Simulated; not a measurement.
Breaking the S1–O2 bond in SO (multiplicity 3 held). Energies count from the point at 1.490 Å.


Restricted levels (R-, RO-) in cc, def2 and unpolarised 6-31G sets keep to the state of the molecule at rest. Unrestricted levels (U-) break spin symmetry where that is lower. Levels need not reach the same state.

Correlated levels freeze the cores.

Run with an electronic-structure code (Gaussian basis) for Hartree–Fock, density functionals and correlated methods.

Energies in kcal/mol.

```tsv
R (Å)	RO-HF/cc-pV(T+d)Z	RO-wB97X-V/cc-pV(T+d)Z	U-wB97X-V/cc-pV(T+d)Z	U-MP2/cc-pV(T+d)Z	U-SCS-MP2/cc-pV(T+d)Z	U-CCSD(T)/cc-pV(T+d)Z
1.192	82.5	102.0	?	105.6	102.9	106.0
1.341	6.6	16.4	?	18.6	17.0	18.7
1.490	0.0	0.0	0.0	0.0	0.0	0.0
1.639	22.4	13.2	12.9	26.6	24.3	10.5
1.788	54.4	38.3	37.6	57.2	51.7	31.7
2.011	109.1	81.2	77.6	104.6	97.4	66.9
2.235	157.9	119.6	105.9	127.7	119.2	97.7
2.607	222.8	177.5	126.2	137.7	128.3	120.8
2.980	269.0	216.9	132.1	140.0	130.2	124.9
3.427	306.6	249.3	134.2	140.6	130.8	125.6
4.023	337.9	276.6	134.9	140.9	130.9	125.8
4.768	360.0	296.5	?	141.1	131.1	126.0
5.960	377.9	313.5	135.4	141.2	131.2	126.1
```

Fill in the missing entries.


- 1.341, U-wB97X-V/cc-pV(T+d)Z: 16.9
- 4.768, U-wB97X-V/cc-pV(T+d)Z: 135.3
- 1.192, U-wB97X-V/cc-pV(T+d)Z: 103.0

Doubts at one or more of the structures used: a restricted determinant that unrestricted orbitals would lower (RO-HF/cc-pV(T+d)Z, RO-wB97X-V/cc-pV(T+d)Z); a spin-contaminated determinant (U-wB97X-V/cc-pV(T+d)Z, U-MP2/cc-pV(T+d)Z, U-SCS-MP2/cc-pV(T+d)Z, U-CCSD(T)/cc-pV(T+d)Z); T1 above 0.05 (U-CCSD(T)/cc-pV(T+d)Z); the program's own flag: large difference (U-CCSD(T)/cc-pV(T+d)Z).

The program is a quantum-chemistry and plane-wave code.
